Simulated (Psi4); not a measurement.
**B3LYP/6-31G(d) (spherical functions) run of Si2NH7 (SMILES [SiH3]N[SiH3])**

Aim: the energy change on altering one bond length of Si2NH7 at B3LYP/6-31G* (spherical functions), from 2 runs. 

Program for the calculation: Psi4 1.11.

1 further run of the same task is left out (set aside as unsound or not needed).

**1. The molecule**

Si2NH7 has 10 atoms, charge 0, and is taken as a singlet. As SMILES, `[SiH3]N[SiH3]`. Geometry: relaxed at PBE0-D4/def2-TZVP.

Bond lengths: Si1–N2 1.726 Å, N2–Si3 1.726 Å, Si1–H4 1.484 Å, Si1–H5 1.490 Å, Si1–H6 1.488 Å, N2–H7 1.011 Å, Si3–H8 1.484 Å, Si3–H9 1.488 Å, Si3–H10 1.490 Å. Some angles: Si1–N2–Si3 128.9°, Si1–N2–H7 115.5°, Si3–N2–H7 115.5°, N2–Si1–H4 107.4°, N2–Si1–H5 112.6°, N2–Si1–H6 110.9°, N2–Si3–H8 107.4°, N2–Si3–H9 110.9°, N2–Si3–H10 112.6°, H4–Si1–H5 109.0°.

**2. The energy at B3LYP/6-31G(d) (spherical functions)**

Contents of h7nsi2.in:

```
memory 2.2 GB

molecule molecule1 {
  0 1
  Si    -1.042800     0.758390    -0.879990
  N      0.119990     0.500410     0.368670
  Si     0.995830    -0.935260     0.755390
  H     -1.373610    -0.567260    -1.458240
  H     -0.532280     1.645360    -1.962590
  H     -2.274280     1.393560    -0.336440
  H      0.361990     1.317290     0.912940
  H      0.403090    -2.042290    -0.034740
  H      0.897240    -1.243020     2.208320
  H      2.444830    -0.827180     0.426680
  symmetry c1
  no_reorient
  no_com
}

set basis 6-31G*
set reference rks
set puream true
set e_convergence 1e-09
set d_convergence 1e-08
set scf_type pk
set dft_radial_points 99
set dft_spherical_points 590

energy("b3lyp")
```

Run with:

```console
$ psi4 -i h7nsi2.in -o h7nsi2.out -n 1
```

h7nsi2.out:

```text
[...]
  Running in c1 symmetry.
[...]
  Nuclear repulsion =  156.903590374845123
[...]
  Multiplicity = 1
[...]
  Nalpha       = 21
  Nbeta        = 21
[...]
    Number of basis functions: 64
[...]
   @RKS iter   1:  -637.69952412365046   -2.59137e-01   1.19444e-02 DIIS/ADIIS
[...]
   @RKS iter  10:  -637.97323825020806   -1.13687e-12   3.37665e-09 DIIS
[...]
    Orbital Energies [Eh]
    ---------------------
    Doubly Occupied:
       1A    -66.125295     2A    -66.125288     3A    -14.308576
       4A     -5.285821     5A     -5.285820     6A     -3.644486
       7A     -3.644477     8A     -3.643504     9A     -3.643488
      10A     -3.643023    11A     -3.643018    12A     -0.847313
      13A     -0.553399    14A     -0.537302    15A     -0.446033
      16A     -0.384396    17A     -0.369991    18A     -0.349093
      19A     -0.342225    20A     -0.334819    21A     -0.258157
[...]
  @RKS Final Energy:  -637.97323825020806
   => Energetics <=
    Nuclear Repulsion Energy =            156.9035903748451233
    One-Electron Energy =               -1193.3023225293786709
    Two-Electron Energy =                 439.9353290045799554
    DFT Exchange-Correlation Energy =     -41.5098351002546195
    Empirical Dispersion Energy =           0.0000000000000000
    VV10 Nonlocal Energy =                  0.0000000000000000
    Total Energy =                       -637.9732382502081691
[...]
 Multipole Moments:
 ------------------------------------------------------------------------------------
     Multipole            Electronic (a.u.)      Nuclear  (a.u.)        Total (a.u.)
 ------------------------------------------------------------------------------------
 L = 1.  Multiply by 2.5417464519 to convert [e a0] to [Debye]
 Dipole X            :         -0.1180112            0.2066038            0.0885926
 Dipole Y            :         -1.0334326            1.3287609            0.2953283
 Dipole Z            :         -0.9236948            1.1191336            0.1954388
 Magnitude           :                                                    0.3650531
[...]
```

It took 18 s on 1 thread of Intel Xeon at 2.70GHz, shared host; peak memory 1.2 GiB.

**3. The distorted shape: energy and gradient at B3LYP/6-31G(d) (spherical functions)**

Contents of input.dat:

```
memory 2200 MB

molecule molecule1 {
  0 1
  Si    -0.924489     1.127710    -2.623546
  N      0.238301     0.869730    -1.374886
  Si     1.114141    -0.565940    -0.988166
  H     -1.255299    -0.197940    -3.201796
  H     -0.413969     2.014680    -3.706146
  H     -2.155969     1.762880    -2.079996
  H      0.480301     1.686610    -0.830616
  H      0.521401    -1.672970    -1.778296
  H      0.897240    -1.243020     2.208320
  H      2.563141    -0.457860    -1.316876
  units angstrom
  symmetry c1
}

set puream true
set e_convergence 1e-09
set d_convergence 1e-08
set scf_type pk
set dft_radial_points 99
set dft_spherical_points 590

e, wfn = gradient('b3lyp/6-31G*', return_wfn=True)
oeprop(wfn, 'MULLIKEN_CHARGES', 'MAYER_INDICES', 'QUADRUPOLE')
print_variables()
```

Run with:

```console
$ psi4 -i input.dat -o output.dat -n 1
```

output.dat (excerpt; [...] marks lines left out):

```text
[...]
  Running in c1 symmetry.
[...]
  Nuclear repulsion =  152.886275098246131
[...]
  Multiplicity = 1
[...]
  Nalpha       = 21
  Nbeta        = 21
[...]
    Number of basis functions: 64
[...]
   @RKS iter   1:  -637.44253537602322   -1.79226e-01   1.27655e-02 DIIS/ADIIS
[...]
   @RKS iter  15:  -637.81600283667274   -2.20552e-11   7.36378e-10 DIIS
[...]
  @RKS Final Energy:  -637.81600283667274
   => Energetics <=
    Nuclear Repulsion Energy =            152.8862750982461307
    One-Electron Energy =               -1184.1598834523342703
    Two-Electron Energy =                 434.8291286083981504
    DFT Exchange-Correlation Energy =     -41.3715230909828833
    Empirical Dispersion Energy =           0.0000000000000000
    VV10 Nonlocal Energy =                  0.0000000000000000
    Total Energy =                       -637.8160028366728511
[...]
  -Total Gradient:
     Atom            X                  Y                   Z
    ------   -----------------  -----------------  -----------------
       1        0.015523873310    -0.001637099227     0.010485012310
       2       -0.010407074754     0.005239502460    -0.010219262916
       3        0.001993917788     0.005893428852    -0.015527278698
       4       -0.000426796506    -0.000160827370    -0.000145759511
       5       -0.001287911360     0.000227689976    -0.000572141281
       6       -0.000311549812     0.000031329207     0.000085693120
       7       -0.002446452771    -0.004629621460    -0.002855776344
       8        0.001074763293     0.001521657754    -0.003153156657
       9       -0.002301435294    -0.006326990170     0.029197717865
      10       -0.001415735458    -0.000157648060    -0.007292383031
[...]
 Multipole Moments:
[...]
  Mulliken Charges: (a.u.)
   Center  Symbol    Alpha    Beta     Spin     Total
       1    SI     6.74981  6.74981  0.00000  0.50038
       2     N     3.89805  3.89805  0.00000 -0.79610
       3    SI     6.79075  6.79075  0.00000  0.41850
       4     H     0.53552  0.53552  0.00000 -0.07105
       5     H     0.53826  0.53826  0.00000 -0.07651
       6     H     0.53713  0.53713  0.00000 -0.07426
       7     H     0.31986  0.31986  0.00000  0.36028
       8     H     0.52577  0.52577  0.00000 -0.05154
       9     H     0.58031  0.58031  0.00000 -0.16061
      10     H     0.52454  0.52454  0.00000 -0.04908
[...]
```

It took 29 s on 1 thread of Intel Xeon at 2.70GHz, shared host; peak memory 1.1 GiB.

**4. Summary of results**

At B3LYP/6-31G* (spherical functions):

```
                                                          quantity          value
                                         first shape: total energy  -637.97324 Eh
                                        first shape: dipole moment         0.93 D
                                          first shape: HOMO energy       -7.02 eV
                                          first shape: LUMO energy        0.21 eV
                                        first shape: HOMO–LUMO gap        7.24 eV
                                     distorted shape: total energy  -637.81600 Eh
                                    distorted shape: dipole moment         3.28 D
                                      distorted shape: HOMO energy       -5.71 eV
                                      distorted shape: LUMO energy       -3.24 eV
                                    distorted shape: HOMO–LUMO gap        2.48 eV
                         distorted shape: largest force on an atom     1.541 eV/Å
energy change with the Si3–H9 bond stretched from 1.488 to 3.275 Å       4.279 eV
```

What this shows: One bond (distorted shape) is far stretched, which a spin-restricted single reference describes badly; a broken-symmetry solution may lie lower. With the Si3–H9 bond stretched from 1.488 to 3.275 Å the energy rises by 4.28 eV (99 kcal/mol). The first shape isn't relaxed at this level, so the change isn't measured from a minimum. A restricted reference can't describe the breaking bond well at this length. Mulliken charges (distorted shape) run from -0.80 on N2 to +0.50 on Si1; they depend strongly on the basis.
